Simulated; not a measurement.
# 1,2-elimination from carbon

Start structure (C$_{2}$H$_{2}$ClF$_{3}$, singlet), relaxed at PBE0-D4/def2-TZVP:

F1  (-1.435, -0.921, 0.291)
C2  (-0.221, -0.647, -0.196)
F3  (-0.283, -0.763, -1.532)
Cl4  (0.926, -1.830, 0.435)
C5  (0.183, 0.778, 0.131)
F6  (0.257, 0.954, 1.479)
H7  (1.154, 0.985, -0.325)
H8  (-0.582, 1.442, -0.282)
(Å)

The step: C₂H₂ClF₃ (FCC(F)(F)Cl) → C₂HClF₂ (FC=C(F)Cl) + HF; bonds formed: F1–H8; bonds broken: F1–C2, C5–H8. Program: an electronic-structure code. Basis: def2-TZVPP and def2-QZVPP. Cores are frozen in the correlated methods. Extrapolation: Hartree–Fock as exp(−7.88 √X), correlation as X^−2.97. Energies below are by CCSD(T) at an estimated basis limit (MP2 extrapolated from triple and quadruple zeta, plus CCSD(T) − MP2 in triple zeta).

(1) What are the electronic barrier and the energy of the step, from the start structure to the end structure? (Judge from chemistry; the value comes from the calculation.)

T1 diagnostic: at most 0.018.

## Answers

(1) The calculation gives: Barrier 3.391 eV; step energy 1.086 eV (uphill); reverse barrier, their difference, 2.306 eV. Barrier and step energy count from the start structure, the reverse barrier from the end structure.

The saddle point: One imaginary mode of 1819i cm⁻¹.
```
 pair  start (Å)  saddle (Å)  end (Å)
F1–H8       2.58        1.27     0.93
F1–C2       1.34        1.99     3.25
C5–H8       1.09        1.31     2.26
```

Zero-point energy (harmonic, PBE0-D4): ZPE is 1.191 eV at the start and 0.992 eV at the saddle, so the barrier goes from 3.391 to 3.192 eV.

First-order rate constant out of the start structure at 898 K by transition-state theory, with harmonic vibrational free energies alone and no tunnelling: ΔA‡ = 3.163 eV, so k = (kB T/h) exp(−ΔA‡/kB T) ≈ 10^-4 s⁻¹ (an order of magnitude at best: rotation, the number of equivalent paths and anharmonicity are left out).

For scale, one of the runs: CCSD(T)/def2-TZVPP, 225 basis functions, launched by `dft run in.yaml --threads 4 --pin off --events-out ev --progress --plain --max-ram 9574MiB`. The run took 100 s on 4 CPU threads of a Oxide Virtual Turin-like (shared host), with 4.1 GiB of host memory at its peak.
